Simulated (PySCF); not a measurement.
Isomers of C4H7N, one GFN2-xTB conformer each. Single-point energies are computed at PBE0/pcSseg-1 (PySCF, gas phase, no added dispersion term), electronic only.

```
                 SMILES  GFN2-xTB relative energy (kJ/mol)
                 C#CCCN                              132.9
               C1=CCNC1                                0.0
N[C@@H]1[C@H]2C[C@@H]12                              142.2
           C=C[C@H]1CN1                               85.0
 N[C@H]1[C@H]2C[C@@H]12                              149.2
```

Conformers: `[CH:1]#[C:2][CH2:3][CH2:4][NH2:5]` with C2–C3–C4–N5 180°, C3–C4–N5–H -60° and 60°; `[CH:1]1=[CH:2][CH2:3][NH:4][CH2:5]1` with C1–C2–C3–N4 12°, C2–C3–N4–C5 -18°, C3–N4–C5–C1 18°, C2–C1–C5–N4 -12°; `[NH2:1][C@@H:2]1[C@H:3]2[CH2:4][C@@H:5]12` with H–N1–C2–C3 -90° and 31°; `[CH2:1]=[CH:2][C@H:3]1[CH2:4][NH:5]1` with C1–C2–C3–C4 -41°; `[NH2:1][C@H:2]1[C@H:3]2[CH2:4][C@@H:5]12` with H–N1–C2–C3 -155° and 85°.

Q: What does PBE0/pcSseg-1 give for the same structures?

A: 
```csv
SMILES,PBE0/pcSseg-1 E (Eh),PBE0/pcSseg-1 (kJ/mol),GFN2-xTB (kJ/mol),point group
C1=CCNC1,-211.07067,0.0,0.0,Cs
C=C[C@H]1CN1,-211.03624,90.4,85.0,C1
C#CCCN,-211.02864,110.3,132.9,Cs
N[C@H]1[C@H]2C[C@@H]12,-211.02569,118.1,149.2,Cs
N[C@@H]1[C@H]2C[C@@H]12,-211.02396,122.6,142.2,–
```

Both levels put the same isomer lowest; measured from each level's own lowest isomer, the values differ by up to 31.1 kJ/mol (N[C@H]1[C@H]2C[C@@H]12: 149.2 against 118.1). As drawn, the lowest has a C=C bond outside aromatic rings, which the highest lacks; the highest has a three-membered ring, which the lowest lacks. Neighbours about 10 kJ/mol apart or less (C#CCCN and N[C@H]1[C@H]2C[C@@H]12; N[C@H]1[C@H]2C[C@@H]12 and N[C@@H]1[C@H]2C[C@@H]12) can change places with a better method, another conformer or zero-point energy. N[C@H]1[C@H]2C[C@@H]12 and N[C@@H]1[C@H]2C[C@@H]12 are stereoisomers, 4.5 kJ/mol apart in the conformers taken.

Q: Which frontier levels, dipoles and rotational constants go with these structures?

A: 
| SMILES | HOMO (eV, PBE0/pcSseg-1) | LUMO (eV) | dipole (D) | A, B, C (MHz) |
| --- | --- | --- | --- | --- |
| C1=CCNC1 | -6.43 | 0.56 | 1.27 | 7825, 7657, 4176 |
| C=C[C@H]1CN1 | -6.66 | -0.08 | 1.46 | 11684, 3911, 3682 |
| C#CCCN | -6.89 | 1.05 | 1.26 | 24289, 2292, 2176 |
| N[C@H]1[C@H]2C[C@@H]12 | -6.90 | 1.71 | 1.48 | 10728, 4897, 4508 |
| N[C@@H]1[C@H]2C[C@@H]12 | -6.60 | 1.63 | 1.59 | 15986, 3941, 3788 |

Run times: 5 timed runs behind this (PBE0/pcSseg-1 NMR shielding; inputs of 12 atoms) took 7.4 to 8.9 s of wall time each (median 7.9 s), on one thread of AMD EPYC 7B13 (where recorded). Some hosts were shared, so the times are rough.
